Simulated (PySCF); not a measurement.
**Nuclear quadrupole coupling in 2-chlorothiophene**

Species: 2-chlorothiophene, C4H3ClS.
Bonds: Cl1–C2, C2–C3 (aromatic), C3–C4 (aromatic), C4–C5 (aromatic), C5–S6 (aromatic), C2–S6 (aromatic). Hydrogens: H7 on C3; H8 on C4; H9 on C5.

Field gradients from the PBE0/pcSseg-2 density (PySCF, non-relativistic), principal values in atomic units, ordered |Vxx| ≤ |Vyy| ≤ |Vzz|:

```
atom      Vxx      Vyy     Vzz
 Cl1  -1.9094  -2.0605  3.9699
  S6  -0.4156  -1.4443  1.8599
```

Task: Find the asymmetry η = (Vxx − Vyy)/Vzz and the couplings χ = eQV/h (234.96 MHz × Q in barn × V in au), with Q(35Cl) = −0.0817 b, Q(33S) = −0.0678 b.

Result: 
| atom | environment | nucleus | η | χzz (MHz) | χxx (MHz) | χyy (MHz) |
| --- | --- | --- | --- | --- | --- | --- |
| Cl1 | aryl chlorine | 35Cl | 0.04 | -76.21 | 36.65 | 39.55 |
| S6 | thiophene-type sulfur | 33S | 0.55 | -29.63 | 6.62 | 23.01 |

The gradient is axial or nearly so (η below 0.05) at Cl1. 

Task: What is Vzz at S6 in SI units (1 au = 9.71736 × 10²¹ V/m²)?

Result: 1.8599 au = 18.073 × 10²¹ V/m².

Task: And the gradient at the other heavy atoms, for which no coupling is worked out here?

Result: 
| atom | environment | Vzz (au) | η |
| --- | --- | --- | --- |
| C2 | aromatic C–Cl carbon | 0.300 | 0.39 |
| C3 | aromatic CH carbon | 0.214 | 0.17 |
| C4 | aromatic CH carbon | 0.249 | 0.12 |
| C5 | aromatic CH next to a ring sulfur | -0.251 | 0.23 |

Were the hydrogens deuterons (Q(2H) = 0.00286 b), χzz would run from 202 kHz (H8 and H7) to 205 kHz (H9).

Isolated species at its PBE0-D3(BJ)/def2-TZVP geometry, gas phase.

Run time: the PBE0/pcSseg-2 NMR shielding run behind this (9 atoms in its input) took 62 s (wall time) on one thread of Arm Neoverse N1, with a peak memory of 0.99 GiB. The host was shared, so the time is rough.
